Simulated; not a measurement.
An input meant for the cluster BN2⁻ (charge -1, triplet; atoms displaced at random, 0.15 Å in each coordinate).

```yaml
crystal:
  periodic: [false, false, false]
  atoms:
    - {symbol: B, position_ang: [0.762946, 0.231965, 0.045965]}
    - {symbol: N, position_ang: [-0.233317, -0.678816, 0.402808]}
    - {symbol: N, position_ang: [-0.533796, 0.603981, -0.060934]}
basis:
  gaussian: {orbitals: 6-31G, final_grid: {core_spheres: 1, valence_spheres: 1, degree: 5}}
total_charge: -1
magnetization: {spin_polarized: true, initial_magnetization: 2}
hamiltonian: {xc: {name: PBE}}
```

```sh
$ dft run in.yaml --threads 4 --pin off --events-out ev --progress --plain --max-ram 3916MiB
```

Output, abridged:

```
Functional definition: PBE
393 factors; integrals over basis functions are off by at most 1.0e-4 eV
mean field evaluation 1: about -3645.3445 eV, gradient 6.1e0 eV
mean field evaluation 2: about -3645.5246 eV, gradient 5.4e0 eV
mean field evaluation 4: about -3645.6633 eV, gradient 6.3e-1 eV
mean field evaluation 8: about -3629.8453 eV, gradient 2.0e1 eV
mean field evaluation 16: about -3632.5198 eV, gradient 1.0e-3 eV
mean field evaluation 32: about -3632.4250 eV, gradient 2.0e0 eV
mean field -3632.51984582 eV, -133.4926421235 hartree, gradient 2.7e-5 eV, S^2 2.009422; 1 other end points of the search recorded, 0 dependent functions left out
reference -3632.51984668 eV, -133.4926421550 hartree; 11, 9 occupied and 16, 18 virtual orbitals, 393 factors
Total energy: -3632.51984668 eV, -133.4926421550 hartree
```

(1) What is wrong with this run?

Results:

(1) The integration grid is far too coarse. The run converged. The result belongs to that input, not to the species as meant. The highest occupied level of an anion often lies above zero with these methods, and sets without diffuse functions describe the outer electron poorly.

Run time: the run behind this (3 atoms in its input) took 0.15 s of wall time on 4 threads of Arm Neoverse V2. The host was shared, so the time is rough. The program was a development build.
